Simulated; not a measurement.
in.yaml

```yaml
crystal:
  periodic: [false, false, false]
  atoms:
    - {symbol: B, position_ang: [0.000000, 0.518411, 1.815829]}
    - {symbol: Al, position_ang: [0.000000, 0.168591, -0.231153]}
    - {symbol: H, position_ang: [0.000000, -0.687002, -1.584676]}
basis:
  gaussian: {orbitals: 6-31G}
magnetization: {spin_polarized: false, initial_magnetization: 1}
correlation: {method: sc_nevpt2, electrons: outside_noble_gas, active_space: {window: {electrons: 7, orbitals: 6}, states: [{multiplicity: 2, weights: [1, 1, 1, 1]}]}}
output: {forces: true}
```

```sh
$ dft run in.yaml --threads 1 --pin off --events-out ev --progress --plain --max-ram 2393MiB
```

(1) Roughly how long does this take on 1 thread of Arm Neoverse V2, shared host, and how much host memory?

```
500 factors; integrals over basis functions are off by at most 1.5e-7 eV
mean field evaluation 1: about -7263.0961 eV, gradient 7.8e0 eV
mean field evaluation 2: about -7263.0983 eV, gradient 7.8e0 eV
mean field evaluation 4: about -7263.6789 eV, gradient 1.3e0 eV
mean field evaluation 8: about -7263.7146 eV, gradient 2.4e-1 eV
mean field evaluation 16: about -7263.7197 eV, gradient 1.8e-6 eV
mean field evaluation 32: about -7263.7639 eV, gradient 2.7e-5 eV
mean field evaluation 64: about -7254.5140 eV, gradient 2.0e1 eV
mean field evaluation 96: about -7263.7570 eV, gradient 7.4e-2 eV
mean field evaluation 128: about -7262.6700 eV, gradient 5.4e0 eV
mean field evaluation 160: about -7263.7633 eV, gradient 6.1e-2 eV
mean field evaluation 192: about -7263.7197 eV, gradient 2.7e-2 eV
mean field -7263.76683210 eV, -266.9385075217 hartree, gradient 1.8e-6 eV, S^2 0.750000; 14 other end points of the search recorded, 0 dependent functions left out
reference -7263.76683210 eV, -266.9385075217 hartree; 10, 9 occupied and 14, 15 virtual orbitals, 500 factors
state -7264.99575972 eV, -266.9836697786 hartree
state -7264.75800715 eV, -266.9749325328 hartree
state -7264.11986508 eV, -266.9514812445 hartree
state -7263.52289406 eV, -266.9295429641 hartree
state -7264.99575972 eV, -266.9836697786 hartree; corrected -7266.13153572 eV, -267.0254087768 hartree
state -7264.75800715 eV, -266.9749325328 hartree; corrected -7266.00190297 eV, -267.0206448611 hartree
state -7264.11986508 eV, -266.9514812445 hartree; corrected -7265.30330497 eV, -266.9949718583 hartree
state -7263.52289406 eV, -266.9295429641 hartree; corrected -7264.99230582 eV, -266.9835428501 hartree
the calculation of the forces begins
Total energy: -7265.60726237 eV, -267.0061420866 hartree
Atom 0 at     0.000000     0.518411     1.815829 Å, force    -0.000000     0.006963     0.384754 eV/Å
Atom 1 at     0.000000     0.168591    -0.231153 Å, force     0.000000     0.137947    -0.296162 eV/Å
Atom 2 at     0.000000    -0.687002    -1.584676 Å, force    -0.000000    -0.144911    -0.088592 eV/Å
Dipole moment:    -0.000000    -0.082834    -0.261821 e Å
```

The total printed last is the weighted mean of the 4 states, 0.524 eV above the lowest of them, and is no single state's energy.

Forces (eV/Å):
```
B    0.000  0.007  0.385
Al   0.000  0.138 -0.296
H    0.000 -0.145 -0.089
```

Results:

(1) 1.9 s wall and 0.16 GiB.
